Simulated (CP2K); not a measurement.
# A workflow on C4H4S (SMILES CC1=C=CS1), part 4 of 4

CP2K 2026.2. The steps go on from the part before.

## Step 6: Energy and gradient at DFTB2 (run 5)

The input, molecule.inp:

```
&GLOBAL
   PROJECT_NAME molecule
   RUN_TYPE ENERGY_FORCE
   PRINT_LEVEL MEDIUM
&END GLOBAL

&FORCE_EVAL
   METHOD QS
   &DFT
      CHARGE 0
      MULTIPLICITY 1
      &QS
         METHOD DFTB
         EPS_DEFAULT 1.0E-10
         &DFTB
            SELF_CONSISTENT T
            &PARAMETER
               PARAM_FILE_PATH DFTB/scc
               PARAM_FILE_NAME scc_parameter
               UFF_FORCE_FIELD uff_table
            &END PARAMETER
         &END DFTB
      &END QS
      &POISSON
         PERIODIC NONE
         POISSON_SOLVER ANALYTIC
      &END POISSON
      &SCF
         SCF_GUESS ATOMIC
         EPS_SCF 1.0E-06
         MAX_SCF 40
         &OT ON
            MINIMIZER CG
            PRECONDITIONER FULL_SINGLE_INVERSE
         &END OT
         &OUTER_SCF
            EPS_SCF 1.0E-06
            MAX_SCF 10
         &END OUTER_SCF
      &END SCF
      &PRINT
         &MOMENTS
            PERIODIC F
            REFERENCE COM
            MAX_MOMENT 1
         &END MOMENTS
         &MO_CUBES
            NLUMO 3
            NHOMO -1
            WRITE_CUBE F
         &END MO_CUBES
         &HIRSHFELD OFF
         &END HIRSHFELD
      &END PRINT
   &END DFT
   &SUBSYS
      &CELL
         ABC [angstrom] 12.1 12.5 15.3
         PERIODIC NONE
      &END CELL
      &COORD
         UNIT bohr
         C     11.1974285    10.8813624    11.0601513
         C     11.0461824    12.3335583    13.4359187
         C     10.6004319    11.8023355    15.9695709
         C     11.1289505    13.8874612    17.5826657
         S     13.4632574    14.1628718    15.0186985
         H      9.4031581     9.8886326    10.7324935
         H     12.7206045     9.4581832    11.0926697
         H     11.5393102    12.1345399     9.4404141
         H     11.9402175    13.5301140    19.4718665
      &END COORD
      &TOPOLOGY
         &CENTER_COORDINATES
         &END CENTER_COORDINATES
      &END TOPOLOGY
   &END SUBSYS
   &PRINT
      &FORCES ON
      &END FORCES
   &END PRINT
&END FORCE_EVAL
```

On the command line:

```sh
OMP_NUM_THREADS=1 cp2k.psmp molecule.inp > molecule.out
```

Output, shortened:

```text
CP2K| version string:                                       CP2K version 2026.2
[...]
 GLOBAL| Method name                                                        CP2K
[...]
 GLOBAL| Run type                                                   ENERGY_FORCE
[...]
                             - Atoms:                                          9
[...]
                             - Spherical basis functions:                     29
[...]
 Number of electrons:                                                         26
[...]
     1 OT CG       0.80E-01    0.0     0.20653644        -8.6257343559 -8.63E+00
[...]
    35 OT CG       0.12E+00    0.0     0.00000064       -10.6477748281 -2.73E-11
  *** SCF run converged in    35 steps ***
[...]
 TB_DIPOLE| Moment [Debye]          0.27329059      -0.96948032      -1.16778500
 TB_DIPOLE| Derivative [a.u.]       0.00000000       0.00000000       0.00000000
 *** WARNING in qs_scf_post_tb.F:608 :: Printing of MO cube files not ***
 *** implemented for TB methods.                                      ***
 ENERGY| Total FORCE_EVAL ( QS ) energy [hartree]            -10.647774828148162
[...]
```

It took 1.2 s on 1 thread of Intel Xeon 6975P-C (Granite Rapids), shared host; peak memory 0.19 GiB.

## Step 7: Summary of results

The summary covers parts 1 to 4.

| quantity | value |
| --- | --- |
| run 1, DFTB2: total energy at the end | -10.64777 Eh |
| run 1, DFTB2: dipole moment (from atomic charges alone) | 1.54 D |
| run 5, DFTB2: largest force on an atom | 0.021 eV/Å |
| triplet, run 2 | no result (the spin typed was ignored) |
| triplet, run 3 | no result (the spin typed was ignored) |
| run 4, DFTB2 | no result (not converged) |

**Reading.** The dipole (run 1, DFTB2) comes from point charges on the atoms alone, without atomic dipoles, so it is partial. The optimisation (run 1, DFTB2) took 15 steps and changed the energy by -0.199 eV. The dipole (run 5, DFTB2) comes from point charges on the atoms alone, without atomic dipoles, so it is partial. 1 of the 5 runs did not end normally. 2 of the 5 runs ended normally but are set aside, since settings or state are in doubt.
